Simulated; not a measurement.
The input, for the program:

```yaml
crystal:
  periodic: [false, false, false]
  atoms:
    - {symbol: Cr, position_ang: [0.000000, 0.000000, 0.000000]}
    - {symbol: H, position_ang: [0.919905, 0.921316, 0.918584]}
    - {symbol: H, position_ang: [-0.921510, -0.917008, 0.921282]}
    - {symbol: H, position_ang: [-0.918360, 0.918550, -0.922890]}
    - {symbol: H, position_ang: [0.919965, -0.922858, -0.916975]}
basis:
  gaussian: {orbitals: def2-SVP}
total_charge: 1
magnetization: {spin_polarized: false, initial_magnetization: 3}
hamiltonian: {xc: r2scan}
correlation: {method: fic_mrcisd_q, electrons: outside_noble_gas, active_space: {window: {electrons: 5, orbitals: 5}}}
```

```sh
$ dft run in.yaml --threads 1 --pin off --events-out ev --progress --plain --max-ram 2393MiB
```

Task: What does the program do with this input?

Result: Refused. The input was made wrong on purpose (active space on a functional), so the run isn't a sound calculation of what was asked.
```
Error: invalid value for `correlation.active_space`: it starts from restricted Hartree–Fock orbitals; set hamiltonian.xc: hf without magnetization.spin_polarized
```

Run time: the run behind this (5 atoms in its input) lasted 0.03 s of wall time on one thread of AMD EPYC 9B45. The host was shared, and the program was a development build.
